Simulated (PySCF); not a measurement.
**PBE/STO-3G run of CH3S− (SMILES C[S-])**

Aim: the vertical ionisation energy of CH3S− at PBE/STO-3G, from 2 runs. 

Program for the calculation: PySCF 2.14.0.

**1. The structure to begin with**

CH3S− has 5 atoms, charge -1, and is taken as a singlet. SMILES: `C[S-]`. The coordinates come from a GFN2-xTB relaxation.

Bond lengths: C1–S2 1.805 Å, C1–H3 1.097 Å, C1–H4 1.096 Å, C1–H5 1.097 Å. Angles: S2–C1–H3 110.5°, S2–C1–H4 110.5°, S2–C1–H5 110.5°, H3–C1–H4 108.4°, H3–C1–H5 108.4°, H4–C1–H5 108.4°.

**2. The energy at PBE/STO-3G**

File input.py:

```python
from pyscf import gto, dft

mol = gto.Mole()
mol.atom = '''
C     -0.212897     0.048812     0.115065
S      2.725911    -0.627824    -1.479485
H     -0.499247    -1.260825     1.695443
H     -1.808449    -0.142618    -1.192323
H     -0.205300     1.982474     0.861280
'''
mol.charge = -1
mol.spin = 0
mol.basis = 'sto-3g'
mol.verbose = 3
mol.unit = 'bohr'
mol.max_memory = 1860
mol.build()

calc0 = dft.RKS(mol, xc='pbe')
calc0.conv_tol = 1e-10
calc0.grids.level = 5
calc0.kernel()
if not calc0.converged:
    calc0 = calc0.newton().run(calc0.mo_coeff, calc0.mo_occ)

etot = calc0.e_tot
print('Final energy', etot)
```

On the command line:

```bash
$ OMP_NUM_THREADS=1 python input.py
```

What it wrote:

```text
converged SCF energy = -432.759841921098
Final energy -432.7598419210981
```

Run time: 3.6 s. Hardware: 1 thread of Intel Xeon Platinum 8259CL at 2.50GHz (Skylake/Cascade Lake), shared host; peak memory 0.19 GiB.

**3. Doublet neutral CH3S**

File run.py:

```python
from pyscf import gto, dft

system = gto.M(
    atom='''
C     -0.212897     0.048812     0.115065
S      2.725911    -0.627824    -1.479485
H     -0.499247    -1.260825     1.695443
H     -1.808449    -0.142618    -1.192323
H     -0.205300     1.982474     0.861280
''',
    spin=1,
    max_memory=1860,
    basis='sto-3g',
    verbose=3,
    unit='bohr',
)

ks = dft.UKS(system)
ks.xc = 'pbe'
ks.grids.level = 5
ks.conv_tol = 1e-10
ks.kernel()
if not ks.converged:
    ks = ks.newton().run(ks.mo_coeff, ks.mo_occ)

etot = ks.e_tot
print(f'total energy: {etot:.8f} hartree')
```

On the command line:

```bash
$ OMP_NUM_THREADS=1 python run.py
```

What it wrote:

```text
converged SCF energy = -432.916840157447  <S^2> = 0.7507772  2S+1 = 2.000777
total energy: -432.91684016 hartree
```

Wall time 4.8 s (1 thread of Intel Xeon Platinum 8259CL at 2.50GHz (Skylake/Cascade Lake), shared host); peak memory 0.2 GiB.

**4. Outcome**

Level: PBE/STO-3G.

| quantity | value |
| --- | --- |
| singlet CH3S−: total energy | -432.75984 Eh |
| singlet CH3S−: HOMO energy | 9.76 eV |
| singlet CH3S−: LUMO energy | 16.83 eV |
| singlet CH3S−: HOMO–LUMO gap | 7.07 eV |
| doublet neutral CH3S: total energy | -432.91684 Eh |
| doublet neutral CH3S: dipole moment | 0.71 D |
| doublet neutral CH3S: HOMO energy (highest over α and β) | -1.13 eV |
| doublet neutral CH3S: LUMO energy (lowest over α and β) | -0.99 eV |
| doublet neutral CH3S: ⟨S²⟩ | 0.751 |
| vertical ionisation energy (to the doublet neutral) | -4.272 eV |

The species is unbound against losing an electron at this level, by 4.27 eV (−412 kJ/mol); missing correlation or diffuse functions can give that sign where the real anion is bound. The HOMO of this anion lies above zero, so its frontier levels hang on the basis. The HOMO (singlet CH3S−) lies at positive energy, 9.76 eV, as semi-local functionals often give for anions: either the electron is unbound or self-interaction and a compact basis push the level up; values depend on the basis. Mulliken charges (doublet neutral CH3S) run from -0.34 on C1 to +0.09 on H5.
